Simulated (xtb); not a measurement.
xtb input:

```bash
xtb mol.xyz --gfn 1 --sp --chrg 0 --uhf 0
```
mol.xyz:
```
11

C     -0.00139165    -0.00334083     0.58589379
C      0.00267198     1.27254219    -0.25206775
C     -0.00144008    -1.26958484    -0.26657299
H     -0.87744234    -0.00566370     1.24134070
H      0.87153550    -0.00851641     1.24547871
H      0.00264334     2.16564392     0.37573330
H     -0.00436951    -2.16978780     0.35099555
H      0.88562788     1.31645313    -0.89469099
H     -0.87708528     1.31932823    -0.89886150
H     -0.88133215    -1.30614068    -0.91384229
H      0.88138101    -1.30901578    -0.90967178
```

**Question.** What final total energy does it print?

**Answer.** -10.66780 Eh (GFN1-xTB).
